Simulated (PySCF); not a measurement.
**CCSD(T)/STO-6G run of AlH2ClF− (SMILES [F][AlH2-][Cl])**

What is the vertical ionisation energy of AlH2ClF− at CCSD(T)/STO-6G? 

The calculation is run with PySCF 2.14.0.

5 further runs of the same task are left out: 5 set aside as unsound or not needed.

## 1. The molecule

AlH2ClF−: 5 atoms, total charge -1, spin state singlet. As SMILES, `[F][AlH2-][Cl]`. The shape comes from GFN2-xTB, which is rough for such elements, and wasn't checked as a minimum.

Bond lengths: F1–Al2 1.693 Å, Al2–Cl3 2.112 Å, Al2–H4 1.585 Å, Al2–H5 1.585 Å. Angles: F1–Al2–Cl3 110.6°, F1–Al2–H4 109.3°, F1–Al2–H5 109.3°, Cl3–Al2–H4 107.1°, Cl3–Al2–H5 107.2°, H4–Al2–H5 113.5°.

## 2. The energy at CCSD(T)/STO-6G

Input file calc.py:

```python
from pyscf import gto, scf, cc

mol = gto.M(
    atom=[
    ('F', (-1.193270, 0.114160, 1.228710)),
    ('Al', (-0.086940, 0.062310, -0.052380)),
    ('Cl', (1.653880, -0.992940, 0.511330)),
    ('H', (-0.732650, -0.721820, -1.269020)),
    ('H', (0.358980, 1.538300, -0.418630)),
],
    charge=-1,
    spin=0,
    max_memory=1860,
    basis='sto-6g',
    verbose=4,
)

calc0 = scf.RHF(mol)
calc0.conv_tol = 1e-10
calc0.kernel()
if not calc0.converged:
    calc0 = calc0.newton().run(calc0.mo_coeff, calc0.mo_occ)

mycc = cc.CCSD(calc0, frozen=11)
mycc.kernel()
e_t = mycc.ccsd_t()
etot = mycc.e_tot + e_t
print(f'total energy: {etot:.8f} hartree')
```

Run with:

```
$ OMP_NUM_THREADS=1 python calc.py
```

Standard output:

```text
PySCF version 2.14.0

[INPUT] num. atoms = 5
[INPUT] num. electrons = 42
[INPUT] charge = -1
[INPUT] spin (= nelec alpha-beta = 2S) = 0
[INPUT] symmetry False subgroup None
[INPUT] Mole.unit = angstrom
[INPUT] Symbol           X                Y                Z      unit          X                Y                Z       unit  Magmom
[INPUT]  1 F     -1.193270000000   0.114160000000   1.228710000000 AA   -2.254953492660   0.215731134380   2.321925386514 Bohr   0.0
[INPUT]  2 Al    -0.086940000000   0.062310000000  -0.052380000000 AA   -0.164292789270   0.117748834822  -0.098983854405 Bohr   0.0
[INPUT]  3 Cl     1.653880000000  -0.992940000000   0.511330000000 AA    3.125380242896  -1.876384658126   0.966273659274 Bohr   0.0
[INPUT]  4 H     -0.732650000000  -0.721820000000  -1.269020000000 AA   -1.384507845163  -1.364042111234  -2.398100246596 Bohr   0.0
[INPUT]  5 H      0.358980000000   1.538300000000  -0.418630000000 AA    0.678373884196   2.906965697418  -0.791096047527 Bohr   0.0

nuclear repulsion = 136.186831982368
number of shells = 15
number of NR pGTOs = 150
number of NR cGTOs = 25
basis = sto-6g
ecp = {}

******** <class 'pyscf.scf.hf.RHF'> ********
method = RHF
initial guess = minao
damping factor = 0
level_shift factor = 0
DIIS = <class 'pyscf.scf.diis.CDIIS'>
diis_start_cycle = 1
diis_space = 8
diis_damp = 0
SCF conv_tol = 1e-10
SCF conv_tol_grad = None
SCF max_cycles = 50
direct_scf = True
direct_scf_tol = 1e-13
Set gradient conv threshold to 1e-05
Initial guess from minao.
init E= -798.513847452185
  HOMO = -0.335798232647684  LUMO = 0.233375364880133  gap/eV = 15.48800
cycle= 1 E= -799.083289116415  delta_E= -0.569  |g|= 0.315  |ddm|= 2.17
  HOMO = -0.0129097817144063  LUMO = 0.699690040739255  gap/eV = 19.39083
cycle= 2 E= -799.13661430287  delta_E= -0.0533  |g|= 0.054  |ddm|= 0.656
  HOMO = -0.0785195709966641  LUMO = 0.725732587547074  gap/eV = 21.88482
cycle= 3 E= -799.138258323766  delta_E= -0.00164  |g|= 0.0155  |ddm|= 0.107
  HOMO = -0.079336134104665  LUMO = 0.725964530127797  gap/eV = 21.91335
cycle= 4 E= -799.138439314872  delta_E= -0.000181  |g|= 0.00233  |ddm|= 0.044
  HOMO = -0.0794018112417308  LUMO = 0.726335260800979  gap/eV = 21.92522
cycle= 5 E= -799.138443435568  delta_E= -4.12e-06  |g|= 0.000447  |ddm|= 0.00664
  HOMO = -0.0794511140038497  LUMO = 0.726325658667317  gap/eV = 21.92630
cycle= 6 E= -799.138443587133  delta_E= -1.52e-07  |g|= 2.38e-05  |ddm|= 0.00141
  HOMO = -0.0794474556033178  LUMO = 0.726326159789782  gap/eV = 21.92622
cycle= 7 E= -799.138443587511  delta_E= -3.78e-10  |g|= 4.15e-06  |ddm|= 6.35e-05
  HOMO = -0.0794473916918996  LUMO = 0.726325998594346  gap/eV = 21.92621
cycle= 8 E= -799.138443587526  delta_E= -1.52e-11  |g|= 1.14e-06  |ddm|= 1.19e-05
  HOMO = -0.0794474105032426  LUMO = 0.726325987369297  gap/eV = 21.92621
Extra cycle  E= -799.138443587526  delta_E= -1.14e-13  |g|= 5.25e-07  |ddm|= 2.49e-06
converged SCF energy = -799.138443587526

******** <class 'pyscf.cc.ccsd.CCSD'> ********
CC2 = 0
CCSD nocc = 10, nmo = 14
frozen orbitals 11
max_cycle = 50
direct = 0
conv_tol = 1e-07
conv_tol_normt = 1e-05
diis_space = 6
diis_start_cycle = 0
diis_start_energy_diff = 1e+09
Init t2, MP2 energy = -799.18018414544  E_corr(MP2) -0.0417405579135288
Init E_corr(CCSD) = -0.0417405579136713
cycle = 1  E_corr(CCSD) = -0.0500146547305705  dE = -0.00827409682  norm(t1,t2) = 0.0362947
cycle = 2  E_corr(CCSD) = -0.0536702908178468  dE = -0.00365563609  norm(t1,t2) = 0.0123522
cycle = 3  E_corr(CCSD) = -0.0550376072012225  dE = -0.00136731638  norm(t1,t2) = 0.0047181
cycle = 4  E_corr(CCSD) = -0.055355093883332  dE = -0.000317486682  norm(t1,t2) = 0.00127082
cycle = 5  E_corr(CCSD) = -0.0553483413162748  dE = 6.75256706e-06  norm(t1,t2) = 0.000197394
cycle = 6  E_corr(CCSD) = -0.0553479193744149  dE = 4.2194186e-07  norm(t1,t2) = 6.621e-05
cycle = 7  E_corr(CCSD) = -0.0553486672447487  dE = -7.47870334e-07  norm(t1,t2) = 1.52106e-05
cycle = 8  E_corr(CCSD) = -0.0553485708790174  dE = 9.63657313e-08  norm(t1,t2) = 4.52724e-06
CCSD converged
E(CCSD) = -799.1937921584052  E_corr = -0.05534857087901743
CCSD(T) correction = -0.00138503725957498
total energy: -799.19517720 hartree
```

Run time: 0.91 s. Hardware: 1 thread of Arm Neoverse V2, shared host; peak memory 0.1 GiB.

## 3. Doublet neutral AlH2ClF

Input file geometry.xyz:

```xyz
5
AlClFH2
F     -1.193270     0.114160     1.228710
Al    -0.086940     0.062310    -0.052380
Cl     1.653880    -0.992940     0.511330
H     -0.732650    -0.721820    -1.269020
H      0.358980     1.538300    -0.418630
```

Input file job.py:

```python
from pyscf import gto, cc

mol = gto.M(
    atom='geometry.xyz',
    spin=1,
    basis='sto-6g',
    max_memory=1860,
    charge=0,
    verbose=4,
)

mf = mol.UHF()
mf.conv_tol = 1e-10
mf.kernel()
if not mf.converged:
    mf = mf.newton().run(mf.mo_coeff, mf.mo_occ)

mycc = cc.CCSD(mf, frozen=11)
mycc.kernel()
e_t = mycc.ccsd_t()
energy = mycc.e_tot + e_t
print('E = %.10f Eh' % energy)
```

Run with:

```
$ OMP_NUM_THREADS=1 python job.py
```

Standard output:

```text
PySCF version 2.14.0

[INPUT] num. atoms = 5
[INPUT] num. electrons = 41
[INPUT] charge = 0
[INPUT] spin (= nelec alpha-beta = 2S) = 1
[INPUT] symmetry False subgroup None
[INPUT] Mole.unit = angstrom
[INPUT] Symbol           X                Y                Z      unit          X                Y                Z       unit  Magmom
[INPUT]  1 F     -1.193270000000   0.114160000000   1.228710000000 AA   -2.254953492660   0.215731134380   2.321925386514 Bohr   0.0
[INPUT]  2 Al    -0.086940000000   0.062310000000  -0.052380000000 AA   -0.164292789270   0.117748834822  -0.098983854405 Bohr   0.0
[INPUT]  3 Cl     1.653880000000  -0.992940000000   0.511330000000 AA    3.125380242896  -1.876384658126   0.966273659274 Bohr   0.0
[INPUT]  4 H     -0.732650000000  -0.721820000000  -1.269020000000 AA   -1.384507845163  -1.364042111234  -2.398100246596 Bohr   0.0
[INPUT]  5 H      0.358980000000   1.538300000000  -0.418630000000 AA    0.678373884196   2.906965697418  -0.791096047527 Bohr   0.0

nuclear repulsion = 136.186831982368
number of shells = 15
number of NR pGTOs = 150
number of NR cGTOs = 25
basis = sto-6g
ecp = {}

******** <class 'pyscf.scf.uhf.UHF'> ********
method = UHF
initial guess = minao
damping factor = 0
level_shift factor = 0
DIIS = <class 'pyscf.scf.diis.CDIIS'>
diis_start_cycle = 1
diis_space = 8
diis_damp = 0
SCF conv_tol = 1e-10
SCF conv_tol_grad = None
SCF max_cycles = 50
direct_scf = True
direct_scf_tol = 1e-13
number electrons alpha = 21  beta = 20
Set gradient conv threshold to 1e-05
init E= -798.513847452185
[... the frontier-level lines of each cycle are left out ...]

[... 78 lines left out ...]
SCF not converged.
SCF energy = -799.076230676515 after 50 cycles  <S^2> = 0.81298408  2S+1 = 2.0620224
[... 45 lines left out ...]
converged SCF energy = -799.107646187092  <S^2> = 0.75402173  2S+1 = 2.0040177
[... 12 lines left out ...]
Init t2, MP2 energy = -0.0375543127776199
[... 27 lines left out ...]
UCCSD converged
[... 2 lines left out ...]
E = -799.1729275944 Eh
```

Run time: 1.4 s. Hardware: 1 thread of Arm Neoverse V2, shared host; peak memory 0.12 GiB.

## 4. Results

At CCSD(T)/STO-6G, 11 core orbitals frozen:

| quantity | value |
| --- | --- |
| singlet AlH2ClF−: total energy | -799.19518 Eh |
| singlet AlH2ClF−: HOMO energy (Hartree–Fock orbitals) | -2.16 eV |
| singlet AlH2ClF−: LUMO energy (Hartree–Fock orbitals) | 19.76 eV |
| singlet AlH2ClF−: HOMO–LUMO gap (to an unbound level, set by the basis) | 21.93 eV |
| singlet AlH2ClF−: correlation energy (11 core orbitals frozen) | -56.7 mEh |
| singlet AlH2ClF−: (T) correction | -1.39 mEh |
| singlet AlH2ClF−: T1 diagnostic | 0.007 |
| doublet neutral AlH2ClF: total energy | -799.17293 Eh |
| doublet neutral AlH2ClF: dipole moment (Hartree–Fock density) | 6.19 D |
| doublet neutral AlH2ClF: HOMO energy (Hartree–Fock orbitals) (highest over α and β) | -8.40 eV |
| doublet neutral AlH2ClF: LUMO energy (Hartree–Fock orbitals) (lowest over α and β) | 1.29 eV |
| doublet neutral AlH2ClF: correlation energy (11 core orbitals frozen) | -65.3 mEh |
| doublet neutral AlH2ClF: (T) correction | -2.07 mEh |
| doublet neutral AlH2ClF: ⟨S²⟩ of the reference determinant | 0.754 |
| doublet neutral AlH2ClF: T1 diagnostic | 0.056 |
| vertical detachment energy (to the doublet neutral) | 0.605 eV |

In words: The vertical ionisation energy comes to 0.61 eV (58.4 kJ/mol). In a minimal basis such a difference can be off by several eV, whatever the method. The triples (singlet AlH2ClF−) make up 2.4 % of the correlation energy. The T1 diagnostic (doublet neutral AlH2ClF) of 0.056 is above the customary mark for such species, so a single reference may not serve. The triples (doublet neutral AlH2ClF) make up 3.2 % of the correlation energy.
